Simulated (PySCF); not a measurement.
Gas-phase reaction: 2 Cl2 + 2 C4H6 (butadiene) → 2 t-C2H2Cl2 + C4H8 (trans-2-butene)

Method: PySCF energies (xtb for GFN2) plus ideal-gas RRHO corrections (1 bar). † marks an energy on the PBE0/def2-TZVP geometry and frequencies; other levels use their own. All species are closed-shell singlets. B3LYP is the form with VWN-RPA correlation.

ωB97X-V/def2-TZVP† gives ΔH°(298 K) = -259 kJ.

What do PBE/def2-TZVP†, GFN2-xTB, B3LYP/def2-TZVP† give?

PBE/def2-TZVP†: -233 kJ; GFN2-xTB: -217 kJ; B3LYP/def2-TZVP†: -205 kJ. For scale, ΔH°(298 K) is -259 kJ at this level, -241 kJ at ωB97M-V/def2-TZVP†, and runs from -297 to -183 kJ over the 19 levels computed.
